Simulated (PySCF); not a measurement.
Isomers of C3H6S side by side.

PySCF, CAM-B3LYP/def2-SVPD, density fitting, gas phase; each molecule at its own PBE0-D3(BJ)/def2-SVP geometry, one conformer. Singlet excitations by full TDDFT with frozen cores, triplets by Tamm–Dancoff TDDFT and ionisation energies by ΔSCF, from the lowest of the holes tried. 

Torsions of the conformers computed, which needn't be the lowest (atom-mapped SMILES):
- `[SH:1][CH:2]1[CH2:3][CH2:4]1`: H–S1–C2–C3 -36°
- `[CH2:1]=[CH:2][S:3][CH3:4]`: C1–C2–S3–C4 -179°

Reference: `C1CSC1`, with HOMO energy -7.67 eV, LUMO energy 0.86 eV, lowest singlet excitation 4.57 eV, lowest triplet excitation 4.10 eV, mean polarisability 55.0 au, dipole moment 1.99 D and vertical ionisation energy 8.67 eV.

Changes against it:

```tsv
molecule	Δ electronic energy (kcal/mol)	Δ HOMO energy (eV)	Δ LUMO energy (eV)	Δ lowest singlet excitation (eV)	Δ lowest triplet excitation (eV)	Δ mean polarisability (au)	Δ dipole moment (D)	Δ vertical ionisation energy (eV)
C[C@H]1CS1	-3.7	-0.20	+0.18	+0.29	+0.34	+1.3	+0.10	+0.20
C=CSC	+4.1	+0.28	+0.22	+0.69	-0.42	+6.4	-0.37	-0.39
```

Rows whose labels were lost:

```json
{"row": "P", "Δ electronic energy (kcal/mol)": "-7.3", "Δ HOMO energy (eV)": "0.00", "Δ LUMO energy (eV)": "-1.71", "Δ lowest singlet excitation (eV)": "-2.00", "Δ lowest triplet excitation (eV)": "-1.98", "Δ mean polarisability (au)": "+5.4", "Δ dipole moment (D)": "+1.00", "Δ vertical ionisation energy (eV)": "-0.08"}
{"row": "Q", "Δ electronic energy (kcal/mol)": "+6.5", "Δ HOMO energy (eV)": "-0.24", "Δ LUMO energy (eV)": "+0.23", "Δ lowest singlet excitation (eV)": "+0.66", "Δ lowest triplet excitation (eV)": "+0.69", "Δ mean polarisability (au)": "+1.0", "Δ dipole moment (D)": "-0.34", "Δ vertical ionisation energy (eV)": "+0.25"}
```

**Question.** Which row belongs to which of `CC(C)=S` and `SC1CC1`?

**Answer.** P = `CC(C)=S` and Q = `SC1CC1`. P and Q are told apart most clearly by the lowest triplet excitation (-1.98 against +0.69 eV).

**Question.** Which row has the smallest HOMO–LUMO gap and which the largest, and does the HOMO or the LUMO shift more there?

**Answer.** Smallest, counted from the reference: P, -1.71 eV (HOMO 0.00, LUMO -1.71), the larger shift being that of the LUMO. Largest: Q, +0.47 eV (HOMO -0.24, LUMO +0.23), the larger shift being that of neither alone.

Time and hardware: 5 timed runs behind this (TDDFT CAM-B3LYP/def2-SVPD; inputs of 10 atoms) took 18 to 32 s of wall time each (median 20 s), on one thread of Arm Neoverse V1 or Arm Neoverse V2 (where recorded). Some hosts were shared with other jobs, which can slow a run.
